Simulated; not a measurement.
Input for the program: R-CAM-B3LYP/def2-TZVPPD on C2H3N (SMILES CC#N). Files ending in .json are basis or fitting sets from the Basis Set Exchange.

Input:
```yaml
crystal:
  periodic: [false, false, false]
  atoms:
    - {symbol: C, position_ang: [-0.39806443, 1.24111940, 3.27659942]}
    - {symbol: C, position_ang: [0.27754050, -0.03735836, 3.41933023]}
    - {symbol: N, position_ang: [0.81084847, -1.05339286, 3.49616950]}
    - {symbol: H, position_ang: [-1.34320154, 1.23083703, 3.82001275]}
    - {symbol: H, position_ang: [0.22638188, 2.04357983, 3.67006069]}
    - {symbol: H, position_ang: [-0.58578520, 1.40747096, 2.21390878]}
basis:
  gaussian:
    orbitals: def2-TZVPPD.json
hamiltonian:
  xc: {name: CAM-B3LYP}
scf: {lower_state_search: off}
```

The head of its log:

```
WARN dft: RAYON_NUM_THREADS=2 ignored (pool sized by the plan → 2); use --threads N
Functional definition: CAM-B3LYP
these checks for a lower state are left out or cut short: stability, starts, cluster_reference, orbital_swaps, neighbouring_geometries, increment
integrals: 0.05 GiB planned
704 factors; their error is unknown
integrals: 0.09 GiB planned
237 factors; integrals over basis functions are off by at most 1.8e-5 eV
mean field: 0.63 GiB planned
mean field evaluation 1: about -3607.5339 eV, gradient 4.7e1 eV
mean field evaluation 2: about -3606.1795 eV, gradient 5.4e1 eV
```

**Question.** Predict the final total energy.

**Answer.** -132.7378 hartree.
